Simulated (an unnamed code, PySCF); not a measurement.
Potential energy curve for SMILES FC(F)F, singlet. The C2–H5 bond (C2 also carries F, F, F; H5 carries nothing else) is varied alone, starting from the PBE0/def2-TZVP optimised geometry.

Levels: RKS-B3LYP/3-21G = PySCF with restricted B3LYP/3-21G; UMP2 = unnamed code with MP2 on UHF/cc-pVTZ, frozen core; RHF/LANL2DZ = restricted Hartree-Fock/LANL2DZ in PySCF 2.14.0; RHF/cc-pVTZ (unnamed code); UKS-B3LYP/6-31G* = unrestricted B3LYP/6-31G*, spherical d run with PySCF.

Energies are in kJ/mol, each relative to the lowest point of its own curve near equilibrium.

```csv
R / Å,RKS-B3LYP/3-21G,UMP2,RHF/LANL2DZ,RHF,UKS-B3LYP/6-31G*
0.86,142.8,136.6,136.3,130.8,146.6
0.93,59.2,55.5,52.5,51.0,61.5
0.99,20.5,18.3,15.5,15.4,21.7
1.01,12.7,10.9,8.5,8.6,13.6
1.07,0.8,0.3,0.0,0.0,1.0
1.09,0.0,0.0,0.6,0.4,0.0
1.13,2.1,3.1,5.8,5.1,1.9
1.14,3.3,4.6,7.9,7.0,3.1
1.19,12.5,15.4,21.7,20.1,12.5
1.26,32.1,38.0,48.9,46.2,32.9
1.36,68.1,79.6,97.4,93.6,71.2
1.48,117.0,136.5,162.6,158.3,123.6
1.66,192.3,242.1,263.2,259.0,203.6
1.79,244.8,330.9,333.3,329.2,258.1
1.93,298.0,387.1,404.4,400.1,312.2
2.21,391.4,439.9,531.1,525.1,391.8
2.41,447.3,455.6,608.8,600.7,421.8
2.64,501.4,464.4,685.8,674.9,440.9
2.96,560.7,469.4,774.0,758.7,453.7
3.33,610.0,471.5,853.0,833.2,459.8
3.78,648.3,472.3,922.7,899.6,462.5
```

At the longest distance, 3.78 Å, RHF/LANL2DZ lies highest above its minimum (922.7 kJ/mol) and UKS-B3LYP/6-31G* lowest (462.5 kJ/mol).

The restricted form behind RKS-B3LYP/3-21G, RHF/LANL2DZ, RHF keeps the bonding electrons paired and can't separate into open-shell fragments. The unrestricted determinant behind UMP2 is spin-contaminated at 1.66 to 3.78 Å (<S²> up to 1.0, against 0.00 for a pure singlet). The unrestricted determinant behind UKS-B3LYP/6-31G* is spin-contaminated at 2.21 to 3.78 Å (<S²> up to 1.0, against 0.00 for a pure singlet).
